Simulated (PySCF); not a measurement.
Constitutional and geometric isomers with formula C4H8. Gas-phase values, no solvent. One relaxed conformer stands for each flexible species; it need not be the lowest. Strings in code marks are SMILES.

The HOMO from two functionals at the same geometries (CAM-B3LYP-D3(BJ)/def2-TZVP), both in PySCF: PBE-D3(BJ)/def2-TZVP and TPSSh-D3(BJ)/def2-TZVP. 

```tsv
species	PBE-D3(BJ)/def2-TZVP (eV)	TPSSh-D3(BJ)/def2-TZVP (eV)
`CC1CC1`	-6.61	-7.17
`C=CCC` (C–C–C–C torsion 120°)	-6.27	-6.72
`C=C(C)C`	-5.95	-6.42
`C(/C)=C\C`	-5.81	-6.29
`C/C=C\C`	-5.80	-6.29
`C1CCC1`	-7.20	-7.79
```

Over these rows, drawn at random from the members with no instability flagged (it was tested for open shells, ions and some series alone), PBE minus TPSSh-D3(BJ): mean +0.51 eV, from +0.45 eV to +0.60 eV.
